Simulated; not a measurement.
`FCC1(F)CC1` → `FC1CC1` + `[CH]F`  (formal loss of a carbene)

Gas-phase electronic energies from the program, PBE0-D4/def2-TZVP geometries. CCSD(T)/CBS adds triple-zeta CCSD(T) − MP2 to the extrapolated MP2 energy (def2 sets, frozen cores). This one scheme is used for every species. Functionals use def2-TZVPP. Each species was taken in one conformer, which may not be the lowest.

`FCC1(F)CC1`:

```xyz
12

F    -0.968    0.486    1.723
C     0.207    0.912    1.142
C     0.426    0.190   -0.156
F     1.597    0.626   -0.718
C     0.075   -1.235   -0.348
C    -0.681   -0.146   -1.080
H     1.031    0.705    1.833
H     0.139    1.990    0.970
H     0.771   -1.830   -0.926
H    -0.424   -1.749    0.463
H    -1.692    0.078   -0.765
H    -0.480   -0.028   -2.137
```

`FC1CC1`:

Cartesian coordinates in Å:
```
F 0.327 -0.581 1.794
C 0.578 -0.345 0.473
C -0.013 0.872 -0.132
C -0.549 -0.498 -0.477
H 1.576 -0.666 0.197
H -0.625 1.483 0.519
H 0.563 1.418 -0.868
H -1.506 -0.768 -0.049
H -0.349 -0.915 -1.457
```

`[CH]F`:

Cartesian coordinates in Å:
```
C 0.107 0.189 0.461
F 0.518 0.460 -0.743
H -0.624 -0.649 0.282
```

| level | ΔE (kJ/mol) |
| --- | --- |
| r2SCAN-D4 | 404.0 |
| PBE0-D4 | 405.3 |
| ωB97X-V | 389.5 |
| ωB97M-V | 381.6 |
| MP2/def2-TZVPP | 405.3 |
| HF/def2-QZVPP | 337.6 |
| HF/CBS(def2) | 337.5 |
| MP2/CBS(def2) | 410.3 |

Problem. What does CCSD(T)/CBS give? (Best estimate.)

Solution. The program gave: +383.4 kJ/mol. The listed levels differ from it by 20.6, 21.9, 6.1, -1.8, 21.9, -45.8, -45.9, 26.9 kJ/mol.

Largest T1 diagnostic among the species: 0.018.

The D4 term adds +11.9 kJ/mol with B3LYP and +6.4 kJ/mol with PBE0; it sums over pairs of atoms, weighted by their polarisabilities, and B3LYP, whose exchange is more repulsive, gets the larger term. In def2-TZVPP, CCSD(T) changes the Hartree–Fock value by +39.8 kJ/mol (the triples alone add +2.8 kJ/mol) and MP2 changes it by +66.7 kJ/mol.

B3LYP here is the variant with VWN-RPA as its local correlation; programs differ in this.

CCSD(T)/CBS has its own doubt, a few kJ/mol and more with outer-core shells, so smaller differences from it don't rank the levels.

Wall-clock times of runs on species here (3 to 12 atoms): PBE0-D4/def2-TZVPP single point (3 runs), 0.71 to 2.6 s each on 2 to 4 threads; B97M-V/def2-TZVPP single point (2 runs), 1.6 to 10 s each on 2 threads; CCSD(T)/def2-QZVPP single point, 8.5 s on 2 threads; wB97M-V/def2-TZVPP single point (3 runs), 1.8 to 10 s each on 2 to 4 threads; MP2/def2-QZVPP single point (2 runs), 21 s each on 2 to 4 threads; PBE0-D4/def2-TZVP vibrational analysis (2 runs), 5.5 to 61 s each on 2 threads. The processor was Arm Neoverse V2 (where recorded). Some hosts were shared with other jobs. The program was a development build.
